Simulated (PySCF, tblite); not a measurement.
# C4H6O2: protonation

Wanted: protonation for C4H6O2 (`O=C(O)C1CC1`).

Programs: tblite 0.8.0 and PySCF 2.14.0, with routines of our own; each step states its level. All values are computed. Atoms count from 0.

## (1) The system as given

12 atoms, charge 0, multiplicity 1; geometry from: start built from the parent or by distance geometry.

## (2) Optimising the geometry with GFN2-xTB

Job settings and geometry (Å):

```
{"job": {"kind": "relax", "xc": "GFN2-xTB", "basis": "xTB"}, "charge": 0, "multiplicity": 1}
O      2.094500    -1.033100    -1.011100
C      1.231900    -0.251300    -0.465100
O      1.725500     0.777000     0.347400
C     -0.223300    -0.398600    -0.594200
C     -1.154700     0.690300    -0.204700
C     -0.941800    -0.426300     0.758900
H      2.728500     0.904300     0.430200
H     -0.534900    -1.249300    -1.204200
H     -2.102700     0.707300    -0.780200
H     -0.776900     1.675700     0.131600
H     -0.322000    -0.182900     1.654000
H     -1.721800    -1.214600     0.885400
```

Launch:

```sh
OMP_NUM_THREADS=1 python redox_run.py task.json out
```

This one command runs all jobs of the session in turn.

The program printed:

```text
step      E/eV     max force
  0    -536.52322    5.365
  1    -536.79926    5.629
  2    -537.00492    0.899
  3    -537.06014    0.764
  4    -537.11490    0.494
  5    -537.13175    0.418
  6    -537.15084    0.366
  7    -537.15875    0.307
  8    -537.16408    0.157
  9    -537.16671    0.138
 10    -537.16845    0.089
 11    -537.16946    0.091
 12    -537.17047    0.095
 13    -537.17160    0.105
 14    -537.17271    0.087
 15    -537.17367    0.073
 16    -537.17469    0.098
 17    -537.17587    0.092
 18    -537.17707    0.092
 19    -537.17806    0.083
 20    -537.17888    0.089
 21    -537.17972    0.102
 22    -537.18055    0.078
 23    -537.18110    0.049
 24    -537.18134    0.038
 25    -537.18149    0.033
 26    -537.18168    0.035
 27    -537.18192    0.040
 28    -537.18214    0.044
 29    -537.18230    0.037
 30    -537.18241    0.029
 31    -537.18252    0.028
 32    -537.18263    0.030
 33    -537.18274    0.032
 34    -537.18282    0.027
 35    -537.18293    0.034
 36    -537.18311    0.039
 37    -537.18338    0.054
 38    -537.18373    0.060
 39    -537.18403    0.044
 40    -537.18424    0.039
 41    -537.18439    0.035
 42    -537.18456    0.034
 43    -537.18471    0.041
 44    -537.18482    0.067
 45    -537.18490    0.020
 46    -537.18497    0.018
 47    -537.18501    0.016
 48    -537.18503    0.012
 49    -537.18505    0.009
```

Step by step: (not every step is listed)

| step | energy from step 0 (eV) | largest force (eV/Å) |
| --- | --- | --- |
| 0 | 0.0000 | 5.3648 |
| 1 | -0.2760 | 5.6287 |
| 2 | -0.4817 | 0.8987 |
| 3 | -0.5369 | 0.7642 |
| 4 | -0.5917 | 0.4940 |
| 5 | -0.6085 | 0.4182 |
| 6 | -0.6276 | 0.3660 |
| 7 | -0.6355 | 0.3066 |
| 8 | -0.6409 | 0.1565 |
| 11 | -0.6462 | 0.0913 |
| 14 | -0.6495 | 0.0871 |
| 17 | -0.6526 | 0.0925 |
| 20 | -0.6557 | 0.0894 |
| 23 | -0.6579 | 0.0494 |
| 26 | -0.6585 | 0.0353 |
| 29 | -0.6591 | 0.0370 |
| 32 | -0.6594 | 0.0305 |
| 35 | -0.6597 | 0.0337 |
| 38 | -0.6605 | 0.0602 |
| 41 | -0.6612 | 0.0355 |
| 44 | -0.6616 | 0.0666 |
| 45 | -0.6617 | 0.0201 |
| 46 | -0.6617 | 0.0181 |
| 47 | -0.6618 | 0.0157 |
| 48 | -0.6618 | 0.0124 |
| 49 | -0.6618 | 0.0085 |

Distances of close pairs at the start and the end, largest changes first:

| bond | before (Å) | after (Å) | change (Å) |
| --- | --- | --- | --- |
| O0–C1 | 1.286 | 1.205 | -0.081 |
| C1–O2 | 1.400 | 1.345 | -0.056 |
| O2–H6 | 1.014 | 0.969 | -0.045 |
| C5–H11 | 1.116 | 1.079 | -0.037 |
| C5–H10 | 1.116 | 1.079 | -0.037 |
| C4–H8 | 1.109 | 1.079 | -0.030 |
| C4–H9 | 1.108 | 1.079 | -0.029 |
| C3–C4 | 1.485 | 1.510 | +0.025 |

The end geometry stands in the next job.

## (3) Infrared spectrum with GFN2-xTB

Job settings and geometry (Å):

```
{"job": {"kind": "ir", "xc": "GFN2-xTB", "basis": "xTB"}, "charge": 0, "multiplicity": 1}
O      2.068922    -0.798515    -1.182379
C      1.278517    -0.238170    -0.466297
O      1.664109     0.685896     0.431196
C     -0.177764    -0.480828    -0.477487
C     -1.130931     0.658714    -0.206296
C     -0.962635    -0.409775     0.810872
H      2.625798     0.798533     0.386213
H     -0.463284    -1.223514    -1.210330
H     -2.038127     0.689233    -0.789326
H     -0.697649     1.625129    -0.002614
H     -0.413749    -0.173982     1.708885
H     -1.750813    -1.134093     0.945509
```

The program printed:

```text
mode    cm-1     km/mol
  1      72.4      0.74
  2     223.3      0.57
  3     240.4      0.27
  4     471.4      5.90
  5     550.1     44.60
  6     594.6    108.94
  7     712.7    100.34
  8     788.3      3.07
  9     822.6      6.88
 10     875.3      9.04
 11     953.9      0.63
 12    1009.8     32.78
 13    1033.5    117.74
 14    1068.3      8.38
 15    1073.6      1.91
 16    1089.3      2.44
 17    1153.5      0.31
 18    1154.4    126.82
 19    1234.8      1.83
 20    1258.7    157.14
 21    1370.1     34.30
 22    1420.5      0.19
 23    1476.3      1.18
 24    1775.7    563.64
 25    3077.8     10.80
 26    3096.8     12.90
 27    3097.5     17.54
 28    3109.3      2.59
 29    3126.1     34.65
 30    3463.9     39.01
ZPE 247.596  H(298)-E 265.435  G(298)-E 170.684 kJ/mol  S 317.80 J/(mol K)
```

Which atoms move in the most intense modes:

| cm⁻¹ | km/mol | atoms |
| --- | --- | --- |
| 550 | 44.6 | O0 27 %, C3 21 %, O2 18 %, H6 13 % |
| 595 | 108.9 | H6 78 %, C1 10 % |
| 713 | 100.3 | C1 60 %, H6 11 % |
| 1034 | 117.7 | O2 21 %, C3 11 %, H7 11 %, H11 11 % |
| 1154 | 126.8 | H6 52 %, O2 18 % |
| 1259 | 157.1 | C1 53 %, H7 19 %, H6 13 % |
| 1776 | 563.6 | C1 63 %, O0 34 % |
| 3464 | 39.0 | H6 94 % |

## (4) Optimising the geometry at PBE0-D3(BJ)/def2-SVP

Settings changed since step 3:

```diff
@@ -1,2 +1,2 @@
-{"job": {"kind": "ir", "xc": "GFN2-xTB", "basis": "xTB"}, "charge": 0, "multiplicity": 1}
+{"job": {"xc": "PBE0", "basis": "def2-SVP", "d3": "d3bj", "grid": 1, "kind": "geom"}, "charge": 0, "multiplicity": 1}
 O      2.068922    -0.798515    -1.182379
```

The program printed:

```text
step   0  E = -305.91758159  max force = 0.010716
step   1  E = -305.91850677  max force = 0.002789
step   2  E = -305.91853071  max force = 0.000372
step   3  E = -305.91854229  max force = 0.002063
step   4  E = -305.91853721  max force = 0.001773
step   5  E = -305.91854814  max force = 0.000411
optimisation converged
```

Wall time 25 s (1 thread of Arm Neoverse V1, shared host).

Step by step:

| step | energy from step 0 (eV) | largest force component (eV/Å) |
| --- | --- | --- |
| 0 | 0.0000 | 0.5510 |
| 1 | -0.0252 | 0.1434 |
| 2 | -0.0258 | 0.0191 |
| 3 | -0.0261 | 0.1061 |
| 4 | -0.0260 | 0.0912 |
| 5 | -0.0263 | 0.0211 |

Close pairs (by a distance rule), those that changed most:

| bond | before (Å) | after (Å) | change (Å) |
| --- | --- | --- | --- |
| C4–H9 | 1.079 | 1.092 | +0.014 |
| C4–H8 | 1.079 | 1.092 | +0.013 |
| C5–H10 | 1.079 | 1.092 | +0.013 |
| C5–H11 | 1.079 | 1.092 | +0.013 |
| C3–H7 | 1.082 | 1.091 | +0.009 |
| C1–C3 | 1.476 | 1.480 | +0.004 |
| O0–C1 | 1.205 | 1.204 | -0.001 |
| C1–O2 | 1.345 | 1.346 | +0.001 |

The next job starts from the end point, and lists it.

| at the end point | value |
| --- | --- |
| point group (found at 0.08 Å tolerance) | Cs |
| rotational constants (GHz, main isotopes) | 7.543, 2.792, 2.422 |
| dipole moment (D) | 2.00 |

## (5) Harmonic vibrations (C4H6O2): PBE0-D3(BJ)/def2-SVP

Job settings and geometry (Å):

```
{"job": {"xc": "PBE0", "basis": "def2-SVP", "d3": "d3bj", "grid": 2, "kind": "hessian"}, "charge": 0, "multiplicity": 1}
O      1.991583    -1.093025    -1.079718
C      1.257210    -0.413376    -0.410786
O      1.720835     0.499398     0.462588
C     -0.221077    -0.478970    -0.448060
C     -1.041815     0.778910    -0.281949
C     -1.023695    -0.230854     0.807566
H      2.687289     0.457288     0.408950
H     -0.577659    -1.236771    -1.147289
H     -1.933049     0.865690    -0.907419
H     -0.492990     1.709921    -0.125392
H     -0.460225     0.006237     1.712372
H     -1.901849    -0.862289     0.959868
```

The program printed:

```text
coarse grid: 10240 points
cycle   1  E = -305.7083804464  dE =  1.037e+00  |g| = 8.915e-01  |ddm| = 3.668e+00
cycle   2  E = -305.4067525631  dE =  3.016e-01  |g| = 1.546e+00  |ddm| = 2.724e+00
cycle   3  E = -305.8490508655  dE = -4.423e-01  |g| = 2.691e-01  |ddm| = 1.979e+00
cycle   4  E = -305.8628028825  dE = -1.375e-02  |g| = 6.761e-02  |ddm| = 2.933e-01
cycle   5  E = -305.8635728550  dE = -7.700e-04  |g| = 1.903e-02  |ddm| = 6.707e-02
cycle   6  E = -305.8636563823  dE = -8.353e-05  |g| = 4.267e-03  |ddm| = 2.308e-02
cycle   7  E = -305.8636601376  dE = -3.755e-06  |g| = 1.146e-03  |ddm| = 4.846e-03
final grid: 99480 points
cycle   8  E = -305.9185202977  dE = -1.353e-05  |g| = 1.149e-02  |ddm| = 2.760e-02
cycle   9  E = -305.9184695935  dE =  5.070e-05  |g| = 1.974e-02  |ddm| = 3.056e-02
cycle  10  E = -305.9185465965  dE = -7.700e-05  |g| = 2.490e-03  |ddm| = 2.094e-02
cycle  11  E = -305.9185478298  dE = -1.233e-06  |g| = 1.880e-04  |ddm| = 2.168e-03
cycle  12  E = -305.9185478340  dE = -4.164e-09  |g| = 1.131e-04  |ddm| = 2.260e-04
cycle  13  E = -305.9185478368  dE = -2.813e-09  |g| = 1.570e-05  |ddm| = 1.134e-04
cycle  14  E = -305.9185478369  dE = -5.548e-11  |g| = 3.851e-06  |ddm| = 2.703e-05
converged SCF energy = -305.9185478369

mode    cm-1
  1      83.0
  2     246.7
  3     261.5
  4     484.7
  5     591.7
  6     601.3
  7     765.0
  8     777.1
  9     821.4
 10     855.3
 11     954.8
 12     984.5
 13    1055.7
 14    1074.3
 15    1081.5
 16    1124.0
 17    1189.2
 18    1220.1
 19    1232.6
 20    1343.8
 21    1427.1
 22    1443.9
 23    1494.6
 24    1897.2
 25    3164.4
 26    3168.2
 27    3229.2
 28    3264.8
 29    3273.7
 30    3820.0
ZPE 256.786  H(298)-E 274.224  G(298)-E 180.231 kJ/mol  S 315.25 J/(mol K)
```

It took 3 min on 1 thread of Arm Neoverse V1, shared host; peak memory 1.6 GiB.

Zero-point energy 256.79 kJ/mol (xTB gave 247.60).

## (6) Single point (C₄H₆O₂): wB97X-D3(BJ)/def2-TZVP

Geometry: PBE0-D3(BJ)/def2-SVP.

Settings changed since step 5:

```diff
@@ -1,2 +1,2 @@
-{"job": {"xc": "PBE0", "basis": "def2-SVP", "d3": "d3bj", "grid": 2, "kind": "hessian"}, "charge": 0, "multiplicity": 1}
+{"job": {"kind": "sp", "xc": "wB97X", "basis": "def2-TZVP", "d3": "d3bj", "grid": 2}, "charge": 0, "multiplicity": 1}
 O      1.991583    -1.093025    -1.079718
```

The program printed:

```text
coarse grid: 10240 points
cycle   1  E = -306.5407660935  dE =  1.338e+00  |g| = 9.382e-01  |ddm| = 2.585e+00
cycle   2  E = -306.4758157270  dE =  6.495e-02  |g| = 1.194e+00  |ddm| = 1.890e+00
cycle   3  E = -306.7079420945  dE = -2.321e-01  |g| = 1.216e-01  |ddm| = 1.150e+00
cycle   4  E = -306.7100309869  dE = -2.089e-03  |g| = 6.352e-02  |ddm| = 1.073e-01
cycle   5  E = -306.7107355251  dE = -7.045e-04  |g| = 9.482e-03  |ddm| = 5.807e-02
cycle   6  E = -306.7107636845  dE = -2.816e-05  |g| = 3.332e-03  |ddm| = 1.369e-02
cycle   7  E = -306.7107678831  dE = -4.199e-06  |g| = 1.208e-03  |ddm| = 7.889e-03
final grid: 99480 points
cycle   8  E = -306.7027984938  dE = -4.961e-05  |g| = 5.473e-03  |ddm| = 3.569e-02
cycle   9  E = -306.7027976117  dE =  8.821e-07  |g| = 6.128e-03  |ddm| = 7.530e-03
cycle  10  E = -306.7028037683  dE = -6.157e-06  |g| = 6.455e-04  |ddm| = 4.667e-03
cycle  11  E = -306.7028038307  dE = -6.239e-08  |g| = 3.892e-04  |ddm| = 5.932e-04
cycle  12  E = -306.7028038595  dE = -2.881e-08  |g| = 6.613e-05  |ddm| = 4.958e-04
cycle  13  E = -306.7028038610  dE = -1.452e-09  |g| = 3.135e-05  |ddm| = 1.423e-04
converged SCF energy = -306.7028038610
```

It took 11 s on 1 thread of Arm Neoverse V1, shared host; peak memory 0.75 GiB.

## (7) Relaxing the molecule with GFN2-xTB

This step treats C₄H₇O₂+, `OC(=[OH+])C1CC1`.

Job settings and geometry (Å):

```
{"job": {"kind": "relax", "xc": "GFN2-xTB", "basis": "xTB"}, "charge": 1, "multiplicity": 1}
O      2.007800    -1.099100    -1.085000
C      1.246500    -0.404700    -0.433800
O      1.738300     0.491800     0.465800
C     -0.223600    -0.464300    -0.468700
C     -1.045000     0.775100    -0.270600
C     -1.034700    -0.232600     0.798800
H      2.687700     0.463100     0.397900
H     -0.566200    -1.227800    -1.142300
H     -1.924000     0.858900    -0.908600
H     -0.502300     1.707200    -0.120100
H     -0.467100     0.002300     1.705500
H     -1.910300    -0.869000     0.959700
H      2.030500    -0.805400    -2.009800
```

The program printed:

```text
step      E/eV     max force
  0    -537.86874    7.835
  1    -538.21492    2.920
  2    -538.34633    1.185
  3    -538.37847    0.659
  4    -538.40086    0.672
  5    -538.47019    0.930
  6    -538.52567    1.024
  7    -538.58913    1.607
  8    -538.68663    0.965
  9    -538.75736    1.142
 10    -538.76465    1.245
 11    -538.80016    0.442
 12    -538.81003    0.457
 13    -538.82327    0.316
 14    -538.82895    0.230
 15    -538.83981    0.198
 16    -538.84536    0.284
 17    -538.84885    0.212
 18    -538.85206    0.213
 19    -538.85524    0.136
 20    -538.85752    0.110
 21    -538.85885    0.107
 22    -538.85952    0.065
 23    -538.86000    0.065
 24    -538.86060    0.068
 25    -538.86132    0.086
 26    -538.86214    0.068
 27    -538.86297    0.075
 28    -538.86379    0.082
 29    -538.86470    0.093
 30    -538.86586    0.106
 31    -538.86722    0.106
 32    -538.86851    0.098
 33    -538.86951    0.120
 34    -538.87024    0.110
 35    -538.87086    0.068
 36    -538.87140    0.058
 37    -538.87193    0.061
 38    -538.87247    0.082
 39    -538.87294    0.069
 40    -538.87331    0.047
 41    -538.87366    0.054
 42    -538.87405    0.059
 43    -538.87449    0.058
 44    -538.87495    0.050
 45    -538.87538    0.060
 46    -538.87580    0.053
 47    -538.87626    0.056
 48    -538.87675    0.065
 49    -538.87720    0.066
 50    -538.87750    0.042
 51    -538.87767    0.047
 52    -538.87774    0.016
 53    -538.87777    0.015
 54    -538.87779    0.009
```

Along the way: (not every step is listed)

| step | energy from step 0 (eV) | largest force (eV/Å) |
| --- | --- | --- |
| 0 | 0.0000 | 7.8355 |
| 1 | -0.3462 | 2.9196 |
| 2 | -0.4776 | 1.1854 |
| 3 | -0.5097 | 0.6588 |
| 4 | -0.5321 | 0.6721 |
| 5 | -0.6014 | 0.9302 |
| 6 | -0.6569 | 1.0237 |
| 7 | -0.7204 | 1.6069 |
| 8 | -0.8179 | 0.9652 |
| 12 | -0.9413 | 0.4571 |
| 16 | -0.9766 | 0.2840 |
| 20 | -0.9888 | 0.1103 |
| 24 | -0.9919 | 0.0679 |
| 28 | -0.9950 | 0.0824 |
| 32 | -0.9998 | 0.0982 |
| 36 | -1.0027 | 0.0575 |
| 40 | -1.0046 | 0.0471 |
| 44 | -1.0062 | 0.0503 |
| 48 | -1.0080 | 0.0654 |
| 49 | -1.0085 | 0.0656 |
| 50 | -1.0088 | 0.0420 |
| 51 | -1.0089 | 0.0474 |
| 52 | -1.0090 | 0.0163 |
| 53 | -1.0090 | 0.0149 |
| 54 | -1.0091 | 0.0090 |

Distances of close pairs at the start and the end, largest changes first:

| bond | before (Å) | after (Å) | change (Å) |
| --- | --- | --- | --- |
| C1–O2 | 1.362 | 1.282 | -0.080 |
| O0–C1 | 1.219 | 1.296 | +0.077 |
| C1–C3 | 1.472 | 1.428 | -0.043 |
| C3–C4 | 1.500 | 1.542 | +0.042 |
| O2–H6 | 0.952 | 0.978 | +0.025 |
| C3–C5 | 1.523 | 1.542 | +0.019 |
| C5–H10 | 1.095 | 1.079 | -0.016 |
| C5–H11 | 1.094 | 1.079 | -0.015 |

The next job starts from the end point, and lists it.

## (8) Harmonic vibrations with GFN2-xTB

Job settings and geometry (Å):

```
{"job": {"kind": "ir", "xc": "GFN2-xTB", "basis": "xTB"}, "charge": 1, "multiplicity": 1}
O      2.103713    -0.865691    -1.168518
C      1.252898    -0.240308    -0.417277
O      1.739400     0.551921     0.464884
C     -0.162793    -0.395067    -0.526958
C     -1.063433     0.817025    -0.215031
C     -1.011233    -0.277504     0.754920
H      2.715842     0.600230     0.474441
H     -0.505688    -1.082927    -1.289070
H     -1.924282     0.919417    -0.858459
H     -0.560281     1.743604     0.015910
H     -0.467386    -0.131713     1.675737
H     -1.834551    -0.972183     0.823089
H      1.755279    -1.471440    -1.844799
```

The program printed:

```text
mode    cm-1     km/mol
  1      97.3      3.91
  2     224.0      0.53
  3     226.3      0.37
  4     438.2      4.24
  5     544.8     27.86
  6     600.9     98.34
  7     650.1    102.63
  8     710.0    210.06
  9     782.6      7.64
 10     834.5      6.89
 11     839.0     18.98
 12     893.1     34.02
 13     976.8    194.60
 14    1035.8      7.27
 15    1059.6     11.08
 16    1066.5     97.58
 17    1081.5     69.48
 18    1085.5      5.06
 19    1112.6     77.30
 20    1139.5      0.25
 21    1231.9     27.63
 22    1314.0     37.84
 23    1396.5     11.12
 24    1448.5    118.92
 25    1484.0    703.13
 26    1487.1    319.79
 27    3072.0      0.85
 28    3094.8      4.85
 29    3097.6      0.54
 30    3112.2      0.21
 31    3128.5      1.23
 32    3326.5    233.67
 33    3392.2    165.51
ZPE 275.047  H(298)-E 293.385  G(298)-E 197.818 kJ/mol  S 320.53 J/(mol K)
```

Which atoms move in the most intense modes:

| cm⁻¹ | km/mol | atoms |
| --- | --- | --- |
| 650 | 102.6 | H6 47 %, C1 36 % |
| 710 | 210.1 | H6 39 %, C1 38 %, O2 12 % |
| 977 | 194.6 | C3 36 %, C5 18 %, C4 18 % |
| 1448 | 118.9 | C1 16 %, C4 14 %, C5 14 %, H8 12 % |
| 1484 | 703.1 | C1 61 %, C3 15 % |
| 1487 | 319.8 | C1 49 %, O2 11 % |
| 3326 | 233.7 | H6 94 % |
| 3392 | 165.5 | H12 94 % |

## (9) Geometry optimisation at PBE0-D3(BJ)/def2-SVP

This step treats C4H7O2+, `OC(=[OH+])C1CC1`.

Settings changed since step 8:

```diff
@@ -1,2 +1,2 @@
-{"job": {"kind": "ir", "xc": "GFN2-xTB", "basis": "xTB"}, "charge": 1, "multiplicity": 1}
+{"job": {"xc": "PBE0", "basis": "def2-SVP", "d3": "d3bj", "grid": 1, "kind": "geom"}, "charge": 1, "multiplicity": 1}
 O      2.103713    -0.865691    -1.168518
```

The program printed:

```text
step   0  E = -306.24774755  max force = 0.009636
step   1  E = -306.24873360  max force = 0.006118
step   2  E = -306.24889441  max force = 0.002763
step   3  E = -306.24889583  max force = 0.003659
step   4  E = -306.24901371  max force = 0.001420
step   5  E = -306.24905453  max force = 0.001048
step   6  E = -306.24909606  max force = 0.000989
step   7  E = -306.24910654  max force = 0.000533
step   8  E = -306.24911038  max force = 0.000373
optimisation converged
```

Run time: 41 s. Hardware: 1 thread of Arm Neoverse V1, shared host; peak memory 0.53 GiB.

Step by step:

| step | energy from step 0 (eV) | largest force component (eV/Å) |
| --- | --- | --- |
| 0 | 0.0000 | 0.4955 |
| 1 | -0.0268 | 0.3146 |
| 2 | -0.0312 | 0.1421 |
| 3 | -0.0312 | 0.1882 |
| 4 | -0.0345 | 0.0730 |
| 5 | -0.0356 | 0.0539 |
| 6 | -0.0367 | 0.0509 |
| 7 | -0.0370 | 0.0274 |
| 8 | -0.0371 | 0.0192 |

Distances of close pairs at the start and the end, largest changes first:

| bond | before (Å) | after (Å) | change (Å) |
| --- | --- | --- | --- |
| C5–H10 | 1.079 | 1.093 | +0.014 |
| C4–H9 | 1.079 | 1.093 | +0.014 |
| C5–H11 | 1.079 | 1.093 | +0.013 |
| C4–H8 | 1.080 | 1.093 | +0.013 |
| C3–H7 | 1.082 | 1.093 | +0.010 |
| O0–C1 | 1.296 | 1.287 | -0.009 |
| C4–C5 | 1.463 | 1.460 | -0.004 |
| O2–H6 | 0.978 | 0.976 | -0.002 |

The next job starts from the end point, and lists it.

| at the end point | value |
| --- | --- |
| point group (found at 0.08 Å tolerance) | Cs |
| rotational constants (GHz, main isotopes) | 7.472, 2.701, 2.337 |

## (10) Harmonic vibrations (C4H7O2+): PBE0-D3(BJ)/def2-SVP

Job settings and geometry (Å):

```
{"job": {"xc": "PBE0", "basis": "def2-SVP", "d3": "d3bj", "grid": 2, "kind": "hessian"}, "charge": 1, "multiplicity": 1}
O      2.109805    -0.997518    -1.016224
C      1.255767    -0.292827    -0.360551
O      1.742370     0.571495     0.451394
C     -0.161996    -0.424533    -0.493755
C     -1.032928     0.837651    -0.339308
C     -1.044720    -0.146681     0.738692
H      2.718236     0.579573     0.459236
H     -0.494054    -1.191912    -1.196980
H     -1.868202     0.880117    -1.042833
H     -0.495694     1.778014    -0.191562
H     -0.513233     0.080908     1.666254
H     -1.888955    -0.833739     0.835969
H      1.708101    -1.642182    -1.623102
```

The program printed:

```text
coarse grid: 10856 points
cycle   1  E = -306.0883683931  dE =  1.383e+00  |g| = 7.345e-01  |ddm| = 3.729e+00
cycle   2  E = -305.9805143151  dE =  1.079e-01  |g| = 1.071e+00  |ddm| = 1.665e+00
cycle   3  E = -306.1952775613  dE = -2.148e-01  |g| = 6.624e-02  |ddm| = 9.649e-01
cycle   4  E = -306.1959273883  dE = -6.498e-04  |g| = 3.781e-02  |ddm| = 8.531e-02
cycle   5  E = -306.1962392229  dE = -3.118e-04  |g| = 8.133e-03  |ddm| = 3.815e-02
cycle   6  E = -306.1962502897  dE = -1.107e-05  |g| = 3.497e-03  |ddm| = 1.016e-02
cycle   7  E = -306.1962527411  dE = -2.451e-06  |g| = 5.829e-04  |ddm| = 3.316e-03
final grid: 104856 points
cycle   8  E = -306.2491067772  dE = -2.167e-05  |g| = 9.300e-03  |ddm| = 2.530e-02
cycle   9  E = -306.2490849586  dE =  2.182e-05  |g| = 1.385e-02  |ddm| = 2.069e-02
cycle  10  E = -306.2491258781  dE = -4.092e-05  |g| = 7.279e-04  |ddm| = 1.275e-02
cycle  11  E = -306.2491259847  dE = -1.066e-07  |g| = 1.978e-04  |ddm| = 7.381e-04
cycle  12  E = -306.2491259909  dE = -6.158e-09  |g| = 9.712e-05  |ddm| = 2.196e-04
cycle  13  E = -306.2491259927  dE = -1.809e-09  |g| = 1.710e-05  |ddm| = 9.396e-05
cycle  14  E = -306.2491259927  dE = -4.923e-11  |g| = 6.851e-06  |ddm| = 2.424e-05
converged SCF energy = -306.2491259927

mode    cm-1
  1      89.7
  2     242.1
  3     243.6
  4     462.7
  5     592.3
  6     601.9
  7     645.8
  8     761.9
  9     783.2
 10     809.6
 11     846.1
 12     906.4
 13     992.9
 14    1071.5
 15    1081.1
 16    1109.3
 17    1115.7
 18    1165.3
 19    1195.6
 20    1201.7
 21    1246.0
 22    1367.1
 23    1431.5
 24    1489.8
 25    1631.2
 26    1669.3
 27    3169.1
 28    3170.8
 29    3217.5
 30    3274.5
 31    3282.4
 32    3736.3
 33    3784.7
ZPE 289.427  H(298)-E 307.380  G(298)-E 212.490 kJ/mol  S 318.26 J/(mol K)
```

It took 3.7 min on 1 thread of Arm Neoverse V1, shared host; peak memory 1.7 GiB.

Zero-point energy 289.43 kJ/mol (xTB gave 275.05).

(Part 1 of 2 ends here.)
